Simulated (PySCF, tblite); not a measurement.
# C₂H₃F: protonation, NMR shifts, electronic excitations

Aim: compute the protonation, NMR shifts, electronic excitations of C₂H₃F (`C=CF`).

Programs: tblite 0.8.0 and PySCF 2.14.0, with routines of our own; each step states its level. All values are computed. Atoms count from 0.

## Step 1: The system as given

6 atoms, charge 0, multiplicity 1; geometry from: start built from the parent or by distance geometry.

## Step 2: Geometry optimisation with GFN2-xTB

The job: settings as JSON, then the geometry in Å.

```
{"job": {"kind": "relax", "xc": "GFN2-xTB", "basis": "xTB"}, "charge": 0, "multiplicity": 1}
C     -0.677100    -0.056800    -0.007000
C      0.604700     0.171500    -0.040000
F      1.462800    -0.899500     0.163900
H     -1.016800    -1.066300     0.135400
H     -1.428300     0.727200    -0.123700
H      1.061000     1.127800    -0.171600
```

Started as:

```sh
$ OMP_NUM_THREADS=1 python redox_run.py task.json out
```

This one command runs all jobs of the session in turn.

What it wrote:

```text
step      E/eV     max force
  0    -285.67821    1.443
  1    -285.71784    0.993
  2    -285.73199    0.537
  3    -285.74291    0.358
  4    -285.75204    0.206
  5    -285.75397    0.149
  6    -285.75585    0.092
  7    -285.75650    0.104
  8    -285.75746    0.109
  9    -285.75813    0.094
 10    -285.75853    0.071
 11    -285.75870    0.057
 12    -285.75886    0.051
 13    -285.75904    0.045
 14    -285.75913    0.024
 15    -285.75915    0.008
```

The steps of the relaxation:

| step | energy from step 0 (eV) | largest force (eV/Å) |
| --- | --- | --- |
| 0 | 0.0000 | 1.4429 |
| 1 | -0.0396 | 0.9931 |
| 2 | -0.0538 | 0.5370 |
| 3 | -0.0647 | 0.3582 |
| 4 | -0.0738 | 0.2062 |
| 5 | -0.0758 | 0.1491 |
| 6 | -0.0776 | 0.0920 |
| 7 | -0.0783 | 0.1039 |
| 8 | -0.0793 | 0.1091 |
| 9 | -0.0799 | 0.0944 |
| 10 | -0.0803 | 0.0713 |
| 11 | -0.0805 | 0.0574 |
| 12 | -0.0807 | 0.0505 |
| 13 | -0.0808 | 0.0446 |
| 14 | -0.0809 | 0.0245 |
| 15 | -0.0809 | 0.0085 |

Distances of close pairs at the start and the end, largest changes first:

| bond | before (Å) | after (Å) | change (Å) |
| --- | --- | --- | --- |
| C1–F2 | 1.387 | 1.342 | -0.046 |
| C0–H4 | 1.092 | 1.073 | -0.019 |
| C1–H5 | 1.068 | 1.081 | +0.013 |
| C0–C1 | 1.302 | 1.315 | +0.012 |
| C0–H3 | 1.075 | 1.075 | +0.001 |

The end geometry stands in the next job.

## Step 3: Vibrational analysis with GFN2-xTB

The job: settings as JSON, then the geometry in Å.

```
{"job": {"kind": "ir", "xc": "GFN2-xTB", "basis": "xTB"}, "charge": 0, "multiplicity": 1}
C     -0.694088    -0.079147    -0.003909
C      0.599897     0.151473    -0.022882
F      1.498698    -0.831678     0.138583
H     -1.085212    -1.069851     0.144697
H     -1.393115     0.723865    -0.136206
H      1.080064     1.109318    -0.163431
```

What it wrote:

```text
mode    cm-1     km/mol
  1     451.6      5.02
  2     665.0      3.33
  3     852.7      9.84
  4     928.3     40.59
  5     989.8     33.43
  6    1123.2    113.07
  7    1258.1      6.22
  8    1362.1      4.19
  9    1711.8     94.84
 10    3077.6     22.76
 11    3132.4      2.43
 12    3175.9     13.99
ZPE 112.021  H(298)-E 123.481  G(298)-E 47.997 kJ/mol  S 253.17 J/(mol K)
```

The strongest bands and the atoms that carry them (share of the mass-weighted mode):

| cm⁻¹ | km/mol | atoms |
| --- | --- | --- |
| 853 | 9.8 | H4 63 %, C0 17 %, H5 13 % |
| 928 | 40.6 | H4 32 %, F2 25 %, C0 23 %, H3 14 % |
| 990 | 33.4 | H3 48 %, H5 43 % |
| 1123 | 113.1 | C1 43 %, F2 23 %, H5 12 %, H3 11 % |
| 1258 | 6.2 | H5 80 % |
| 1712 | 94.8 | C1 50 %, C0 43 % |
| 3078 | 22.8 | H5 92 % |
| 3176 | 14.0 | H4 67 %, H3 22 % |

## Step 4: Geometry optimisation at PBE0-D3(BJ)/def2-SVP

The job, as its differences from that of step 3:

```diff
@@ -1,2 +1,2 @@
-{"job": {"kind": "ir", "xc": "GFN2-xTB", "basis": "xTB"}, "charge": 0, "multiplicity": 1}
+{"job": {"xc": "PBE0", "basis": "def2-SVP", "d3": "d3bj", "grid": 1, "kind": "geom"}, "charge": 0, "multiplicity": 1}
 C     -0.694088    -0.079147    -0.003909
```

What it wrote:

```text
step   0  E = -177.49750003  max force = 0.014976
step   1  E = -177.49834099  max force = 0.003950
step   2  E = -177.49835836  max force = 0.000561
step   3  E = -177.49836181  max force = 0.000321
optimisation converged
```

Wall time 5 s (1 thread of Arm Neoverse N1, shared host).

Relaxation path:

| step | energy from step 0 (eV) | largest force component (eV/Å) |
| --- | --- | --- |
| 0 | 0.0000 | 0.7701 |
| 1 | -0.0229 | 0.2031 |
| 2 | -0.0234 | 0.0288 |
| 3 | -0.0235 | 0.0165 |

Close pairs (by a distance rule), those that changed most:

| bond | before (Å) | after (Å) | change (Å) |
| --- | --- | --- | --- |
| C0–H4 | 1.073 | 1.090 | +0.017 |
| C0–H3 | 1.075 | 1.092 | +0.016 |
| C1–H5 | 1.081 | 1.095 | +0.014 |
| C1–F2 | 1.342 | 1.329 | -0.013 |
| C0–C1 | 1.315 | 1.326 | +0.011 |

The next job starts from the end point, and lists it.

| at the end point | value |
| --- | --- |
| point group (found at 0.08 Å tolerance) | Cs |
| rotational constants (GHz, main isotopes) | 65.993, 10.634, 9.158 |
| dipole moment (D) | 1.26 |

## Step 5: Harmonic vibrations (C2H3F): PBE0-D3(BJ)/def2-SVP

The job: settings as JSON, then the geometry in Å.

```
{"job": {"xc": "PBE0", "basis": "def2-SVP", "d3": "d3bj", "grid": 2, "kind": "hessian"}, "charge": 0, "multiplicity": 1}
C     -0.698459    -0.086766     0.008870
C      0.607241     0.140516    -0.030316
F      1.511351    -0.824607     0.103701
H     -1.092684    -1.094130     0.156884
H     -1.392444     0.745682    -0.109552
H      1.067252     1.123488    -0.174795
```

What it wrote:

```text
coarse grid: 5120 points
cycle   1  E = -177.4360902947  dE =  2.338e-01  |g| = 4.471e-01  |ddm| = 2.374e+00
cycle   2  E = -177.4094373815  dE =  2.665e-02  |g| = 5.852e-01  |ddm| = 7.992e-01
cycle   3  E = -177.4734143698  dE = -6.398e-02  |g| = 5.661e-02  |ddm| = 4.696e-01
cycle   4  E = -177.4741688729  dE = -7.545e-04  |g| = 2.239e-02  |ddm| = 7.232e-02
cycle   5  E = -177.4742755799  dE = -1.067e-04  |g| = 7.700e-03  |ddm| = 2.405e-02
cycle   6  E = -177.4742878172  dE = -1.224e-05  |g| = 2.052e-03  |ddm| = 8.292e-03
cycle   7  E = -177.4742888452  dE = -1.028e-06  |g| = 1.173e-04  |ddm| = 1.664e-03
final grid: 50136 points
cycle   8  E = -177.4983702694  dE = -1.009e-05  |g| = 4.541e-03  |ddm| = 1.199e-02
cycle   9  E = -177.4983685470  dE =  1.722e-06  |g| = 5.667e-03  |ddm| = 8.126e-03
cycle  10  E = -177.4983752794  dE = -6.732e-06  |g| = 7.929e-04  |ddm| = 4.596e-03
cycle  11  E = -177.4983753981  dE = -1.187e-07  |g| = 9.582e-05  |ddm| = 7.896e-04
cycle  12  E = -177.4983753992  dE = -1.071e-09  |g| = 6.763e-05  |ddm| = 1.323e-04
cycle  13  E = -177.4983754004  dE = -1.182e-09  |g| = 6.886e-06  |ddm| = 6.059e-05
cycle  14  E = -177.4983754004  dE = -1.262e-11  |g| = 6.842e-07  |ddm| = 6.237e-06
converged SCF energy = -177.4983754004

mode    cm-1
  1     486.8
  2     737.8
  3     883.4
  4     948.6
  5     977.6
  6    1209.2
  7    1323.9
  8    1396.0
  9    1756.3
 10    3192.4
 11    3219.9
 12    3307.4
ZPE 116.273  H(298)-E 127.530  G(298)-E 52.328 kJ/mol  S 252.23 J/(mol K)
```

It took 25 s on 1 thread of Arm Neoverse N1, shared host; peak memory 0.77 GiB.

Zero-point energy 116.27 kJ/mol (xTB gave 112.02).

## Step 6: Single point (C₂H₃F): wB97X-D3(BJ)/def2-TZVP

Geometry: PBE0-D3(BJ)/def2-SVP.

The job: settings as JSON, then the geometry in Å.

```
{"job": {"kind": "sp", "xc": "wB97X", "basis": "def2-TZVP", "d3": "d3bj", "grid": 2}, "charge": 0, "multiplicity": 1}
C     -0.698459    -0.086766     0.008870
C      0.607241     0.140516    -0.030316
F      1.511351    -0.824607     0.103701
H     -1.092684    -1.094130     0.156884
H     -1.392444     0.745682    -0.109552
H      1.067252     1.123488    -0.174795
```

What it wrote:

```text
coarse grid: 5120 points
cycle   1  E = -177.9039646866  dE =  3.011e-01  |g| = 4.740e-01  |ddm| = 1.722e+00
cycle   2  E = -177.9103088837  dE = -6.344e-03  |g| = 4.928e-01  |ddm| = 4.882e-01
cycle   3  E = -177.9453827172  dE = -3.507e-02  |g| = 3.616e-02  |ddm| = 2.332e-01
cycle   4  E = -177.9456127152  dE = -2.300e-04  |g| = 1.549e-02  |ddm| = 3.032e-02
cycle   5  E = -177.9456644183  dE = -5.170e-05  |g| = 7.304e-03  |ddm| = 1.644e-02
cycle   6  E = -177.9456763478  dE = -1.193e-05  |g| = 8.147e-04  |ddm| = 4.555e-03
cycle   7  E = -177.9456767627  dE = -4.149e-07  |g| = 2.844e-04  |ddm| = 1.511e-03
final grid: 50136 points
cycle   8  E = -177.9425334614  dE = -2.832e-05  |g| = 4.536e-03  |ddm| = 1.737e-02
cycle   9  E = -177.9425336910  dE = -2.296e-07  |g| = 4.386e-03  |ddm| = 4.584e-03
cycle  10  E = -177.9425361039  dE = -2.413e-06  |g| = 3.996e-04  |ddm| = 2.177e-03
cycle  11  E = -177.9425361305  dE = -2.666e-08  |g| = 1.020e-04  |ddm| = 2.633e-04
cycle  12  E = -177.9425361335  dE = -2.903e-09  |g| = 1.202e-05  |ddm| = 9.050e-05
converged SCF energy = -177.9425361335
```

Run time: 2.7 s. Hardware: 1 thread of Arm Neoverse N1, shared host.

## Step 7: Geometry optimisation with GFN2-xTB

This step treats C₂H₄F+, `CC=[F+]`.

The job: settings as JSON, then the geometry in Å.

```
{"job": {"kind": "relax", "xc": "GFN2-xTB", "basis": "xTB"}, "charge": 1, "multiplicity": 1}
C     -0.682200    -0.092900     0.003600
C      0.596500     0.149200    -0.053300
F      1.528800    -0.832200     0.106900
H     -1.095200    -1.079500     0.136300
H     -1.395700     0.741800    -0.098200
H      1.056300     1.121800    -0.183600
H     -0.445600    -0.007500     1.024700
```

What it wrote:

```text
step      E/eV     max force
  0    -284.81731    6.857
  1    -285.20312    3.738
  2    -285.40544    1.556
  3    -285.52128    1.252
  4    -285.61138    1.293
  5    -285.67289    0.761
  6    -285.70644    0.599
  7    -285.73562    0.642
  8    -285.75504    0.639
  9    -285.78539    0.543
 10    -285.81148    0.509
 11    -285.83465    0.501
 12    -285.84904    0.371
 13    -285.85683    0.263
 14    -285.86071    0.158
 15    -285.86218    0.108
 16    -285.86270    0.066
 17    -285.86296    0.043
 18    -285.86311    0.031
 19    -285.86319    0.022
 20    -285.86324    0.017
 21    -285.86326    0.015
 22    -285.86327    0.012
 23    -285.86329    0.013
 24    -285.86330    0.014
 25    -285.86332    0.013
 26    -285.86334    0.017
 27    -285.86338    0.034
 28    -285.86351    0.065
 29    -285.86411    0.139
 30    -285.84271    1.324
 31    -285.86437    0.160
 32    -285.86466    0.170
 33    -285.86139    0.254
 34    -285.86683    0.473
 35    -285.86735    0.180
 36    -285.87020    0.237
 37    -285.82442    1.424
 38    -285.87268    0.156
 39    -285.87410    0.131
 40    -285.87542    0.257
 41    -285.87720    0.066
 42    -285.87768    0.064
 43    -285.87827    0.099
 44    -285.87877    0.109
 45    -285.88024    0.082
 46    -285.88044    0.062
 47    -285.88054    0.038
 48    -285.88061    0.022
 49    -285.88064    0.016
 50    -285.88067    0.019
 51    -285.88068    0.009
```

Relaxation path: (not every step is listed)

| step | energy from step 0 (eV) | largest force (eV/Å) |
| --- | --- | --- |
| 0 | 0.0000 | 6.8570 |
| 1 | -0.3858 | 3.7380 |
| 2 | -0.5881 | 1.5555 |
| 3 | -0.7040 | 1.2516 |
| 4 | -0.7941 | 1.2927 |
| 5 | -0.8556 | 0.7613 |
| 6 | -0.8891 | 0.5988 |
| 7 | -0.9183 | 0.6423 |
| 8 | -0.9377 | 0.6394 |
| 11 | -1.0173 | 0.5010 |
| 14 | -1.0434 | 0.1579 |
| 17 | -1.0456 | 0.0432 |
| 20 | -1.0459 | 0.0168 |
| 23 | -1.0460 | 0.0134 |
| 26 | -1.0460 | 0.0175 |
| 29 | -1.0468 | 0.1394 |
| 32 | -1.0473 | 0.1702 |
| 35 | -1.0500 | 0.1803 |
| 38 | -1.0554 | 0.1564 |
| 41 | -1.0599 | 0.0655 |
| 44 | -1.0615 | 0.1086 |
| 46 | -1.0631 | 0.0622 |
| 47 | -1.0632 | 0.0376 |
| 48 | -1.0633 | 0.0217 |
| 49 | -1.0633 | 0.0164 |
| 50 | -1.0634 | 0.0189 |
| 51 | -1.0634 | 0.0092 |

Distances of close pairs at the start and the end, largest changes first:

| bond | before (Å) | after (Å) | change (Å) |
| --- | --- | --- | --- |
| C0–C1 | 1.303 | 1.406 | +0.103 |
| C1–F2 | 1.363 | 1.264 | -0.099 |
| C0–H6 | 1.052 | 1.108 | +0.056 |
| C0–H3 | 1.078 | 1.092 | +0.014 |
| C1–H5 | 1.084 | 1.096 | +0.013 |
| C0–H4 | 1.103 | 1.108 | +0.005 |

The final coordinates are the input of the step that follows.

## Step 8: Vibrational analysis with GFN2-xTB

The job: settings as JSON, then the geometry in Å.

```
{"job": {"kind": "ir", "xc": "GFN2-xTB", "basis": "xTB"}, "charge": 1, "multiplicity": 1}
C     -0.649762    -0.115277     0.269271
C      0.699076     0.122811    -0.047145
F      1.473483    -0.808747    -0.409493
H     -0.961256    -1.157160     0.173669
H     -1.300407     0.563144    -0.316813
H      1.180545     1.107037    -0.007788
H     -0.878770     0.288907     1.274680
```

What it wrote:

```text
mode    cm-1     km/mol
  1     160.5     30.35
  2     463.0      7.74
  3     662.8     41.38
  4     908.1     22.87
  5     932.2     32.28
  6    1173.8    454.49
  7    1201.4     22.96
  8    1230.7     14.02
  9    1254.8     78.53
 10    1338.2     75.47
 11    1505.2    335.79
 12    2776.4    148.67
 13    2862.5    133.46
 14    2936.1     17.58
 15    3025.4     33.41
ZPE 134.169  H(298)-E 147.195  G(298)-E 68.221 kJ/mol  S 264.88 J/(mol K)
```

Which atoms move in the most intense modes:

| cm⁻¹ | km/mol | atoms |
| --- | --- | --- |
| 663 | 41.4 | H6 32 %, H4 32 %, H5 27 % |
| 1174 | 454.5 | H4 43 %, H6 43 % |
| 1255 | 78.5 | H3 62 %, H6 13 %, H4 13 % |
| 1338 | 75.5 | H3 30 %, C1 16 %, H4 15 %, H6 15 % |
| 1505 | 335.8 | C1 56 %, C0 18 %, F2 11 % |
| 2776 | 148.7 | H4 47 %, H6 45 % |
| 2862 | 133.5 | H6 47 %, H4 46 % |
| 3025 | 33.4 | H3 92 % |

## Step 9: Geometry optimisation at PBE0-D3(BJ)/def2-SVP

This step treats C2H4F+, `CC=[F+]`.

The job, as its differences from that of step 8:

```diff
@@ -1,2 +1,2 @@
-{"job": {"kind": "ir", "xc": "GFN2-xTB", "basis": "xTB"}, "charge": 1, "multiplicity": 1}
+{"job": {"xc": "PBE0", "basis": "def2-SVP", "d3": "d3bj", "grid": 1, "kind": "geom"}, "charge": 1, "multiplicity": 1}
 C     -0.649762    -0.115277     0.269271
```

What it wrote:

```text
step   0  E = -177.78104701  max force = 0.018218
step   1  E = -177.78183324  max force = 0.007056
step   2  E = -177.78104768  max force = 0.012489
step   3  E = -177.78196673  max force = 0.006935
step   4  E = -177.78117651  max force = 0.014871
step   5  E = -177.78207958  max force = 0.003778
step   6  E = -177.78218577  max force = 0.002125
step   7  E = -177.78205991  max force = 0.001995
step   8  E = -177.78221161  max force = 0.001883
step   9  E = -177.78221469  max force = 0.000860
step  10  E = -177.78221995  max force = 0.000670
step  11  E = -177.78223695  max force = 0.000439
step  12  E = -177.78225166  max force = 0.000330
optimisation converged
```

It took 19 s on 1 thread of Arm Neoverse N1, shared host.

The steps of the relaxation: (the energy doesn't fall at every step)

| step | energy from step 0 (eV) | largest force component (eV/Å) |
| --- | --- | --- |
| 0 | 0.0000 | 0.9368 |
| 1 | -0.0214 | 0.3628 |
| 2 | 0.0000 | 0.6422 |
| 3 | -0.0250 | 0.3566 |
| 4 | -0.0035 | 0.7647 |
| 5 | -0.0281 | 0.1943 |
| 6 | -0.0310 | 0.1093 |
| 7 | -0.0276 | 0.1026 |
| 8 | -0.0317 | 0.0968 |
| 9 | -0.0318 | 0.0442 |
| 10 | -0.0319 | 0.0345 |
| 11 | -0.0324 | 0.0226 |
| 12 | -0.0328 | 0.0170 |

Close pairs (by a distance rule), those that changed most:

| bond | before (Å) | after (Å) | change (Å) |
| --- | --- | --- | --- |
| C1–F2 | 1.264 | 1.246 | -0.018 |
| C0–C1 | 1.406 | 1.423 | +0.017 |
| C1–H5 | 1.096 | 1.106 | +0.009 |
| C0–H4 | 1.108 | 1.115 | +0.007 |
| C0–H6 | 1.108 | 1.113 | +0.006 |
| C0–H3 | 1.092 | 1.097 | +0.006 |

The final coordinates are the input of the step that follows.

| at the end point | value |
| --- | --- |
| point group (found at 0.08 Å tolerance) | Cs |
| rotational constants (GHz, main isotopes) | 54.144, 9.978, 8.869 |

## Step 10: Harmonic vibrations (C₂H₄F+): PBE0-D3(BJ)/def2-SVP

The job: settings as JSON, then the geometry in Å.

```
{"job": {"xc": "PBE0", "basis": "def2-SVP", "d3": "d3bj", "grid": 2, "kind": "hessian"}, "charge": 1, "multiplicity": 1}
C     -0.595278    -0.317552     0.260547
C      0.617733     0.367409    -0.029150
F      1.568270    -0.201899    -0.600192
H     -0.606827    -1.372130    -0.042860
H     -1.415773     0.271833    -0.211772
H      0.809363     1.428323     0.216231
H     -0.813711    -0.172232     1.342524
```

What it wrote:

```text
coarse grid: 5744 points
cycle   1  E = -177.6958844894  dE =  6.485e-01  |g| = 5.274e-01  |ddm| = 2.460e+00
cycle   2  E = -177.6348455784  dE =  6.104e-02  |g| = 8.034e-01  |ddm| = 9.315e-01
cycle   3  E = -177.7577409666  dE = -1.229e-01  |g| = 9.707e-02  |ddm| = 5.456e-01
cycle   4  E = -177.7591404772  dE = -1.400e-03  |g| = 3.102e-02  |ddm| = 8.754e-02
cycle   5  E = -177.7593506353  dE = -2.102e-04  |g| = 5.399e-03  |ddm| = 3.349e-02
cycle   6  E = -177.7593579819  dE = -7.347e-06  |g| = 1.209e-03  |ddm| = 5.345e-03
final grid: 55512 points
cycle   7  E = -177.7821584198  dE = -9.862e-06  |g| = 5.213e-03  |ddm| = 1.167e-02
cycle   8  E = -177.7821562248  dE =  2.195e-06  |g| = 6.373e-03  |ddm| = 8.733e-03
cycle   9  E = -177.7821649071  dE = -8.682e-06  |g| = 1.260e-03  |ddm| = 4.867e-03
cycle  10  E = -177.7821651739  dE = -2.669e-07  |g| = 5.482e-05  |ddm| = 8.717e-04
cycle  11  E = -177.7821651743  dE = -4.095e-10  |g| = 4.207e-05  |ddm| = 8.338e-05
cycle  12  E = -177.7821651747  dE = -4.294e-10  |g| = 5.564e-06  |ddm| = 3.694e-05
cycle  13  E = -177.7821651748  dE = -7.702e-12  |g| = 6.070e-07  |ddm| = 6.089e-06
converged SCF energy = -177.7821651748

mode    cm-1
  1      71.9
  2     496.6
  3     701.3
  4     908.1
  5    1123.9
  6    1183.1
  7    1273.6
  8    1356.0
  9    1376.6
 10    1398.4
 11    1637.1
 12    2980.1
 13    3027.7
 14    3164.3
 15    3212.2
ZPE 143.019  H(298)-E 156.247  G(298)-E 76.521 kJ/mol  S 267.40 J/(mol K)
```

Wall time 36 s (1 thread of Arm Neoverse N1, shared host); peak memory 0.95 GiB.

Zero-point energy 143.02 kJ/mol (xTB gave 134.17).

## Step 11: Single point (C2H4F+): wB97X-D3(BJ)/def2-TZVP

Geometry: PBE0-D3(BJ)/def2-SVP.

The job, as its differences from that of step 10:

```diff
@@ -1,2 +1,2 @@
-{"job": {"xc": "PBE0", "basis": "def2-SVP", "d3": "d3bj", "grid": 2, "kind": "hessian"}, "charge": 1, "multiplicity": 1}
+{"job": {"kind": "sp", "xc": "wB97X", "basis": "def2-TZVP", "d3": "d3bj", "grid": 2}, "charge": 1, "multiplicity": 1}
 C     -0.595278    -0.317552     0.260547
```

What it wrote:

```text
coarse grid: 5744 points
cycle   1  E = -178.1395669691  dE =  7.770e-01  |g| = 6.198e-01  |ddm| = 1.782e+00
cycle   2  E = -178.1652146792  dE = -2.565e-02  |g| = 6.411e-01  |ddm| = 6.888e-01
cycle   3  E = -178.2303408589  dE = -6.513e-02  |g| = 1.054e-01  |ddm| = 2.775e-01
cycle   4  E = -178.2318174818  dE = -1.477e-03  |g| = 2.207e-02  |ddm| = 5.435e-02
cycle   5  E = -178.2319163700  dE = -9.889e-05  |g| = 3.984e-03  |ddm| = 3.325e-02
cycle   6  E = -178.2319206519  dE = -4.282e-06  |g| = 1.422e-03  |ddm| = 5.204e-03
final grid: 55512 points
cycle   7  E = -178.2271299105  dE = -3.107e-05  |g| = 5.743e-03  |ddm| = 1.616e-02
cycle   8  E = -178.2271296123  dE =  2.982e-07  |g| = 6.079e-03  |ddm| = 4.689e-03
cycle   9  E = -178.2271343338  dE = -4.722e-06  |g| = 5.083e-04  |ddm| = 2.268e-03
cycle  10  E = -178.2271343852  dE = -5.140e-08  |g| = 1.442e-04  |ddm| = 3.454e-04
cycle  11  E = -178.2271343913  dE = -6.119e-09  |g| = 3.083e-05  |ddm| = 1.163e-04
converged SCF energy = -178.2271343913
```

It took 3.1 s on 1 thread of Arm Neoverse N1, shared host.

## Step 12: Single point (C2H3F): wB97X-D3(BJ)/def2-TZVP in ethanol

Geometry: PBE0-D3(BJ)/def2-SVP.

The job: settings as JSON, then the geometry in Å.

```
{"job": {"kind": "sp", "xc": "wB97X", "basis": "def2-TZVP", "d3": "d3bj", "grid": 2, "solvent": "ethanol"}, "charge": 0, "multiplicity": 1}
C     -0.698459    -0.086766     0.008870
C      0.607241     0.140516    -0.030316
F      1.511351    -0.824607     0.103701
H     -1.092684    -1.094130     0.156884
H     -1.392444     0.745682    -0.109552
H      1.067252     1.123488    -0.174795
```

What it wrote:

```text
final grid: 50136 points
cycle   1  E = -177.9460085512  dE = -3.213e-04  |g| = 1.120e-02  |ddm| = 7.920e-02
cycle   2  E = -177.9460338686  dE = -2.532e-05  |g| = 9.218e-03  |ddm| = 2.094e-02
cycle   3  E = -177.9460457624  dE = -1.189e-05  |g| = 1.935e-03  |ddm| = 5.735e-03
cycle   4  E = -177.9460471610  dE = -1.399e-06  |g| = 6.073e-04  |ddm| = 4.926e-03
cycle   5  E = -177.9460472885  dE = -1.275e-07  |g| = 9.928e-05  |ddm| = 1.305e-03
cycle   6  E = -177.9460472924  dE = -3.858e-09  |g| = 2.057e-05  |ddm| = 2.554e-04
converged SCF energy = -177.9460472924
```

Wall time 2.6 s (1 thread of Arm Neoverse N1, shared host).

## Step 13: Single point (C2H4F+): wB97X-D3(BJ)/def2-TZVP in ethanol

Geometry: PBE0-D3(BJ)/def2-SVP.

The job: settings as JSON, then the geometry in Å.

```
{"job": {"kind": "sp", "xc": "wB97X", "basis": "def2-TZVP", "d3": "d3bj", "grid": 2, "solvent": "ethanol"}, "charge": 1, "multiplicity": 1}
C     -0.595278    -0.317552     0.260547
C      0.617733     0.367409    -0.029150
F      1.568270    -0.201899    -0.600192
H     -0.606827    -1.372130    -0.042860
H     -1.415773     0.271833    -0.211772
H      0.809363     1.428323     0.216231
H     -0.813711    -0.172232     1.342524
```

What it wrote:

```text
final grid: 55512 points
cycle   1  E = -178.3335407080  dE = -5.115e-04  |g| = 2.425e-02  |ddm| = 9.791e-02
cycle   2  E = -178.3335494678  dE = -8.760e-06  |g| = 2.620e-02  |ddm| = 2.942e-02
cycle   3  E = -178.3336456068  dE = -9.614e-05  |g| = 2.116e-03  |ddm| = 9.960e-03
cycle   4  E = -178.3336469525  dE = -1.346e-06  |g| = 7.689e-04  |ddm| = 3.917e-03
cycle   5  E = -178.3336471673  dE = -2.148e-07  |g| = 1.299e-04  |ddm| = 1.443e-03
cycle   6  E = -178.3336471741  dE = -6.834e-09  |g| = 4.126e-05  |ddm| = 2.416e-04
converged SCF energy = -178.3336471741
```

Run time: 3.1 s. Hardware: 1 thread of Arm Neoverse N1, shared host; peak memory 0.48 GiB.

[end of part 1 of 3]
